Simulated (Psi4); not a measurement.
# C4H8O (2-butanone): MP2/6-31G(d) (spherical functions)

What is the energy change on altering one bond length of C4H8O (2-butanone) at MP2/6-31G* (spherical functions)? 

Program for the calculation: Psi4 1.11.

## 1. The system as given

C4H8O has 13 atoms, charge 0, and is taken as a singlet. SMILES: `CCC(C)=O`. The shape is that of a PBE0-D4/def2-TZVP optimisation. This is one conformer, not always the lowest.

Bond lengths: C1–C2 1.527 Å, C2–C3 1.512 Å, C3–C4 1.505 Å, C3–O5 1.206 Å, C1–H6 1.091 Å, C1–H7 1.092 Å, C1–H8 1.093 Å, C2–H9 1.094 Å, C2–H10 1.092 Å, C4–H11 1.093 Å, C4–H12 1.095 Å, C4–H13 1.088 Å. Some angles: C1–C2–C3 110.3°, C2–C3–C4 116.7°, C2–C3–O5 121.3°, C4–C3–O5 121.9°, C1–C2–H9 109.9°, C1–C2–H10 110.0°, C3–C2–H9 110.1°, C3–C2–H10 107.8°, C2–C1–H6 110.6°, C2–C1–H7 110.5°.

## 2. A single-point energy at MP2/6-31G(d) (spherical functions)

Input file calc.inp:

```
memory 1600 mb

molecule {
  0 1
  C
  C 1 R2
  C 2 R3 1 A3
  C 3 R4 2 A4 1 D4
  O 3 R5 4 A5 2 D5
  H 1 R6 2 A6 3 D6
  H 1 R7 6 A7 2 D7
  H 1 R8 6 A8 7 D8
  H 2 R9 3 A9 5 D9
  H 2 R10 9 A10 3 D10
  H 4 R11 3 A11 5 D11
  H 4 R12 11 A12 3 D12
  H 4 R13 11 A13 12 D13

  R2 = 1.527326
  R3 = 1.51177
  A3 = 110.31422
  R4 = 1.505219
  A4 = 116.7423
  D4 = -88.75306
  R5 = 1.206311
  A5 = 121.92931
  D5 = -178.84759
  R6 = 1.091434
  A6 = 110.63073
  D6 = -179.20269
  R7 = 1.091604
  A7 = 108.18219
  D7 = -121.17911
  R8 = 1.092855
  A8 = 107.66916
  D8 = -116.55654
  R9 = 1.094108
  A9 = 110.14589
  D9 = -148.40196
  R10 = 1.091555
  A10 = 108.67653
  D10 = -117.87651
  R11 = 1.093103
  A11 = 111.04291
  D11 = -132.96884
  R12 = 1.094728
  A12 = 106.74172
  D12 = 118.59866
  R13 = 1.088346
  A13 = 110.32396
  D13 = 118.64773
  units angstrom
  symmetry c1
  no_reorient
  no_com
}

set {
  basis           6-31G*
  puream          true
  e_convergence   1e-09
  d_convergence   1e-08
  scf_type        pk
  num_frozen_docc 5
  mp2_type        conv
}

energy("mp2")
```

Run with:

```bash
$ psi4 -i calc.inp -o calc.out -n 1
```

calc.out, shortened:

```text
[...]
  Running in c1 symmetry.
[...]
  Nuclear repulsion =  176.998017222249615
[...]
  Multiplicity = 1
[...]
  Nalpha       = 20
  Nbeta        = 20
[...]
    Number of basis functions: 86
[...]
   @RHF iter   1:  -230.84189946282208   -8.54091e-01   6.03969e-03 DIIS/ADIIS
[...]
   @RHF iter  13:  -230.99371923888060   -2.10321e-12   5.71644e-09 DIIS
[...]
    Orbital Energies [Eh]
    ---------------------
    Doubly Occupied:
       1A    -20.546623     2A    -11.325893     3A    -11.232160
       4A    -11.228699     5A    -11.228312     6A     -1.385309
       7A     -1.069901     8A     -0.997696     9A     -0.882192
      10A     -0.733617    11A     -0.652877    12A     -0.647318
      13A     -0.607628    14A     -0.591104    15A     -0.563607
      16A     -0.539371    17A     -0.527367    18A     -0.501160
      19A     -0.476928    20A     -0.401859
[...]
  @RHF Final Energy:  -230.99371923888060
   => Energetics <=
    Nuclear Repulsion Energy =            176.9980172222496151
    One-Electron Energy =                -663.7042331457130331
    Two-Electron Energy =                 255.7124966845828453
    Total Energy =                       -230.9937192388806011
[...]
 Multipole Moments:
 ------------------------------------------------------------------------------------
     Multipole            Electronic (a.u.)      Nuclear  (a.u.)        Total (a.u.)
 ------------------------------------------------------------------------------------
 L = 1.  Multiply by 2.5417464519 to convert [e a0] to [Debye]
 Dipole X            :          3.1853332           -4.2173181           -1.0319849
 Dipole Y            :         -2.3942800            3.0339617            0.6396817
 Dipole Z            :          2.7935632           -3.0823869           -0.2888237
 Magnitude           :                                                    1.2480403
[...]
	SCS-MP2 Total Energy (a.u.)        :  -231.66882483740335
	SOS-MP2 Total Energy (a.u.)        :  -231.61213237094398
	SCSN-MP2 Total Energy (a.u.)       :  -231.29305546178591
[...]
	SOS-PI-MP2 Total Energy (a.u.)     :  -231.71520122628789
[...]
	MP2 Total Energy (a.u.)            :  -231.67914091497812
[...]
```

Run time: 7.8 s. Hardware: 1 thread of Intel Xeon Platinum 8259CL at 2.50GHz (Skylake/Cascade Lake), shared host; peak memory 0.43 GiB.

## 3. The distorted shape

Input file job.py:

```python
import psi4

psi4.set_memory('1600 MB')
psi4.set_num_threads(1)
psi4.core.set_output_file('psi4.out', False)

geom = psi4.geometry("""
C     -1.520461     1.207196    -0.689447
C      0.104000     0.866600     0.400200
C      0.917600    -0.253800    -0.206600
C      0.580900    -1.652300     0.236700
O      1.778900    -0.032900    -1.021800
H     -2.104661     2.024896    -0.263647
H     -1.246061     1.480096    -1.710147
H     -2.166661     0.327096    -0.736147
H     -0.181700     0.612400     1.425300
H      0.731300     1.759600     0.423400
H     -0.499800    -1.816400     0.230900
H      0.914800    -1.787200     1.270500
H      1.077500    -2.382200    -0.399800
units angstrom
symmetry c1
""")

options = {'basis': '6-31G*', 'puream': True, 'e_convergence': 1e-09, 'd_convergence': 1e-08, 'scf_type': 'pk', 'num_frozen_docc': 5, 'mp2_type': 'conv'}
psi4.set_options(options)

e_tot, wfn = psi4.energy('mp2', return_wfn=True)
print(f'mp2 energy: {e_tot:.10f} Eh')
```

Run with:

```bash
$ python job.py
```

psi4.out, shortened:

```text
[...]
  Running in c1 symmetry.
[...]
  Nuclear repulsion =  169.255224150216549
[...]
  Multiplicity = 1
[...]
  Nalpha       = 20
  Nbeta        = 20
[...]
    Number of basis functions: 86
[...]
   @RHF iter   1:  -230.79607309044025   -1.34184e+00   5.81847e-03 ADIIS/DIIS
[...]
   @RHF iter  14:  -230.93582962222547   -2.95586e-12   2.08497e-09 DIIS
[...]
    Orbital Energies [Eh]
    ---------------------
    Doubly Occupied:
       1A    -20.543695     2A    -11.326305     3A    -11.262534
       4A    -11.259064     5A    -11.226630     6A     -1.382407
       7A     -1.033564     8A     -0.965630     9A     -0.907964
      10A     -0.727175    11A     -0.639164    12A     -0.632700
      13A     -0.599532    14A     -0.574944    15A     -0.562087
      16A     -0.546387    17A     -0.525877    18A     -0.501469
      19A     -0.429310    20A     -0.397924
[...]
  @RHF Final Energy:  -230.93582962222547
   => Energetics <=
    Nuclear Repulsion Energy =            169.2552241502165487
    One-Electron Energy =                -648.2933825502078662
    Two-Electron Energy =                 248.1023287777658197
    Total Energy =                       -230.9358296222254694
[...]
 Multipole Moments:
 ------------------------------------------------------------------------------------
     Multipole            Electronic (a.u.)      Nuclear  (a.u.)        Total (a.u.)
 ------------------------------------------------------------------------------------
 L = 1.  Multiply by 2.5417464519 to convert [e a0] to [Debye]
 Dipole X            :          4.9090953           -5.9505077           -1.0414125
 Dipole Y            :         -0.1709086            0.0267938           -0.1441148
 Dipole Z            :         -1.4725974            2.2211973            0.7485999
 Magnitude           :                                                    1.2906242
[...]
	SCS-MP2 Total Energy (a.u.)        :  -231.61569044148359
	SOS-MP2 Total Energy (a.u.)        :  -231.55954097471107
	SCSN-MP2 Total Energy (a.u.)       :  -231.23229880678423
[...]
	SOS-PI-MP2 Total Energy (a.u.)     :  -231.66349286679198
[...]
	MP2 Total Energy (a.u.)            :  -231.62403748294761
[...]
```

On the terminal:

```text
mp2 energy: -231.6240374829 Eh
```

Run time: 7.5 s. Hardware: 1 thread of Intel Xeon Platinum 8259CL at 2.50GHz (Skylake/Cascade Lake), shared host; peak memory 0.43 GiB.

## 4. Summary of results

Level: MP2/6-31G* (spherical functions), 5 core orbitals frozen.

| quantity | value |
| --- | --- |
| first shape: total energy | -231.67914 Eh |
| first shape: HOMO energy (Hartree–Fock orbitals) | -10.94 eV |
| first shape: LUMO energy (Hartree–Fock orbitals) | 4.42 eV |
| first shape: HOMO–LUMO gap (Hartree–Fock orbitals) | 15.36 eV |
| first shape: correlation energy (5 core orbitals frozen) | -685.4 mEh |
| distorted shape: total energy | -231.62404 Eh |
| distorted shape: HOMO energy (Hartree–Fock orbitals) | -10.83 eV |
| distorted shape: LUMO energy (Hartree–Fock orbitals) | 3.78 eV |
| distorted shape: HOMO–LUMO gap (Hartree–Fock orbitals) | 14.60 eV |
| distorted shape: correlation energy (5 core orbitals frozen) | -688.2 mEh |
| energy change with the C1–C2 bond stretched from 1.527 to 1.985 Å | 1.499 eV |

What this shows: With the C1–C2 bond stretched from 1.527 to 1.985 Å the energy rises by 1.50 eV (35 kcal/mol). The first shape isn't relaxed at this level, so the change isn't measured from a minimum.
